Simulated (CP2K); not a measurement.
# C3H4F2 (SMILES C/C(F)=C/F): PM6

What is the vertical singlet–triplet gap of C3H4F2 at PM6? 

Program for the calculation: CP2K 2026.2.

4 further runs of the same task are left out: 2 that didn't finish, 2 set aside as unsound or not needed.

### Step 1. The molecule

The species is C3H4F2 (9 atoms), meant as a singlet with charge 0. As SMILES, `C/C(F)=C/F`. The coordinates come from a PBE0-D4/def2-TZVP relaxation.

Bond lengths: C1–C2 1.478 Å, C2–F3 1.339 Å, C2–C4 1.324 Å, C4–F5 1.333 Å, C1–H6 1.093 Å, C1–H7 1.093 Å, C1–H8 1.090 Å, C4–H9 1.081 Å. Some angles: C1–C2–F3 114.4°, C1–C2–C4 126.0°, F3–C2–C4 119.7°, C2–C4–F5 122.3°, C2–C1–H6 110.5°, C2–C1–H7 110.5°, C2–C1–H8 110.6°, C2–C4–H9 123.1°, F5–C4–H9 114.6°, H6–C1–H7 107.8°.

### Step 2. A single-point energy at PM6

calc.inp

```
&GLOBAL
   PROJECT_NAME calc
   RUN_TYPE ENERGY
   PRINT_LEVEL MEDIUM
&END
&FORCE_EVAL
   METHOD QUICKSTEP
   &DFT
      &QS
         METHOD PM6
         EPS_DEFAULT 1.0E-10
         &SE
            &COULOMB
               CUTOFF [angstrom] 50
               RC_RANGE [angstrom] 0
            &END
            &EXCHANGE
               CUTOFF [angstrom] 50
               RC_RANGE [angstrom] 0
            &END
         &END
      &END
      &POISSON
         PERIODIC NONE
         POISSON_SOLVER ANALYTIC
      &END
      &SCF
         SCF_GUESS ATOMIC
         EPS_SCF 1.0E-07
         MAX_SCF 100
         ADDED_MOS 4
         &DIAGONALIZATION
            ALGORITHM STANDARD
         &END
         &MIXING
            METHOD DIRECT_P_MIXING
            ALPHA 0.4
         &END
      &END
      &PRINT
         &MOMENTS
            PERIODIC F
            REFERENCE COM
            MAX_MOMENT 1
         &END
         &MO ON
            ENERGIES T
            OCCUPATION_NUMBERS T
            NDIGITS 6
            &EACH
               QS_SCF 0
            &END
            ADD_LAST NUMERIC
         &END
         &HIRSHFELD OFF
         &END
      &END
   &END
   &SUBSYS
      &CELL
         ABC 15.3 14.5 14.8
         PERIODIC NONE
      &END
      &COORD
         C      8.675150     6.746550     8.156000
         C      8.027950     7.587050     7.127200
         F      8.882850     8.247150     6.335100
         C      6.724250     7.725450     6.944100
         F      6.218550     8.506550     5.989000
         H      9.314850     5.993450     7.687900
         H      9.301750     7.357950     8.811000
         H      7.925850     6.239250     8.763600
         H      5.985150     7.219650     7.549900
      &END
   &END
&END
```

Started as:

```console
$ OMP_NUM_THREADS=1 cp2k.psmp -i calc.inp -o calc.out
```

The log of the run:

```text
CP2K| version string:                                       CP2K version 2026.2
[...]
 GLOBAL| Method name                                                        CP2K
[...]
 GLOBAL| Run type                                                         ENERGY
[...]
                             - Atoms:                                          9
[...]
                             - Spherical basis functions:                     24
[...]
 Number of electrons:                                                         30
[...]
     1 P_Mix/Diag. 0.40E+00    0.0     0.65407736       -43.7900255660 -4.38E+01
[...]
    20 DIIS/Diag.  0.60E-07    0.0     0.00000008       -50.1115635330  1.42E-14
  *** SCF run converged in    20 steps ***
  Core-core repulsion energy [eV]:                           2270.11820256730243
  Core Hamiltonian energy [eV]:                             -2248.91326587822959
  Two-electron integral energy [eV]:                        -2769.61985527516026
  Electronic energy [eV]:                                   -3633.72319351581018
  Total energy [eV]:                                        -1363.60499094850775
  Atomic reference energy [eV]:                              1359.81493480766676
  Heat of formation [kcal/mol]:                               -87.40077784619240
[...]
 SE_DIPOLE| Moment [Debye]         -0.27722633       1.78705817      -2.17424367
 SE_DIPOLE| Derivative [a.u.]       0.00000000       0.00000000       0.00000000
 ENERGY| Total FORCE_EVAL ( QS ) energy [hartree]            -50.111563532993983
[...]
```

Run time: 0.22 s. Hardware: 1 thread of Arm Neoverse V2, shared host.

### Step 3. The triplet, same level

mol.inp

```
&GLOBAL
  PROJECT_NAME mol
  RUN_TYPE ENERGY
  PRINT_LEVEL MEDIUM
&END GLOBAL

&FORCE_EVAL
  METHOD QUICKSTEP
  &DFT
    MULTIPLICITY 3
    UKS T
    ! Quickstep
    &QS
      METHOD PM6
      EPS_DEFAULT 1.0E-10
      &SE
        &COULOMB
          CUTOFF [angstrom] 50
          RC_RANGE [angstrom] 0
        &END COULOMB
        &EXCHANGE
          CUTOFF [angstrom] 50
          RC_RANGE [angstrom] 0
        &END EXCHANGE
      &END SE
    &END QS
    ! cluster boundary conditions
    &POISSON
      PERIODIC NONE
      POISSON_SOLVER ANALYTIC
    &END POISSON
    ! SCF settings
    &SCF
      SCF_GUESS ATOMIC
      EPS_SCF 1.0E-07
      MAX_SCF 40
      &OT
        MINIMIZER CG
        PRECONDITIONER FULL_SINGLE_INVERSE
      &END OT
      &OUTER_SCF
        EPS_SCF 1.0E-07
        MAX_SCF 10
      &END OUTER_SCF
    &END SCF
    &PRINT
      &MOMENTS
        PERIODIC F
        REFERENCE COM
        MAX_MOMENT 1
      &END MOMENTS
      &MO_CUBES
        NLUMO 3
        NHOMO -1
        WRITE_CUBE F
      &END MO_CUBES
      &HIRSHFELD OFF
      &END HIRSHFELD
    &END PRINT
  &END DFT
  &SUBSYS
    &CELL
      ABC 15.3 14.5 14.8
      PERIODIC NONE
    &END CELL
    &COORD
      C      8.675150     6.746550     8.156000
      C      8.027950     7.587050     7.127200
      F      8.882850     8.247150     6.335100
      C      6.724250     7.725450     6.944100
      F      6.218550     8.506550     5.989000
      H      9.314850     5.993450     7.687900
      H      9.301750     7.357950     8.811000
      H      7.925850     6.239250     8.763600
      H      5.985150     7.219650     7.549900
    &END COORD
  &END SUBSYS
&END FORCE_EVAL
```

Started as:

```console
$ OMP_NUM_THREADS=1 cp2k.psmp -i mol.inp -o mol.out
```

The log of the run:

```text
CP2K| version string:                                       CP2K version 2026.2
[...]
 GLOBAL| Method name                                                        CP2K
[...]
 GLOBAL| Run type                                                         ENERGY
[...]
                             - Atoms:                                          9
[...]
                             - Spherical basis functions:                     24
[...]
 Number of electrons:                                                         16
[...]
     1 OT CG       0.80E-01    0.0     0.15563065       -45.0537541812 -4.51E+01
[...]
    19 OT CG       0.52E+00    0.0     0.00000008       -50.0311499639 -3.64E-12
  *** SCF run converged in    19 steps ***
  Core-core repulsion energy [eV]:                           2270.11820256730243
  Core Hamiltonian energy [eV]:                             -2244.20982720785514
  Two-electron integral energy [eV]:                        -2774.65040362295395
  Electronic energy [eV]:                                   -3631.53502901933234
  Total energy [eV]:                                        -1361.41682645202991
  Atomic reference energy [eV]:                              1359.81493480766676
  Heat of formation [kcal/mol]:                               -36.94050181314520
[...]
 SE_DIPOLE| Moment [Debye]          0.03592434       1.69862769      -2.06323643
 SE_DIPOLE| Derivative [a.u.]       0.00000000       0.00000000       0.00000000
 *** WARNING in qs_scf_post_se.F:140 :: Printing of MO cube files not ***
 *** implemented for Semi-Empirical method.                           ***
 ENERGY| Total FORCE_EVAL ( QS ) energy [hartree]            -50.031149963878477
[...]
```

It took 1.1 s on 1 thread of Arm Neoverse V2, shared host.

### Step 4. Outcome

Level: PM6.

```
                                        quantity           value
                           singlet: total energy    -50.11156 Eh
                          singlet: dipole moment          2.83 D
                            singlet: HOMO energy       -10.33 eV
                            singlet: LUMO energy         0.56 eV
                          singlet: HOMO–LUMO gap        10.89 eV
                      singlet: heat of formation  -87.4 kcal/mol
                           triplet: total energy    -50.03115 Eh
                          triplet: dipole moment          2.67 D
                      triplet: heat of formation  -36.9 kcal/mol
vertical energy of the triplet above the singlet        2.188 eV
```

**Reading.** At this shape the triplet lies 2.19 eV (211 kJ/mol) above the singlet.
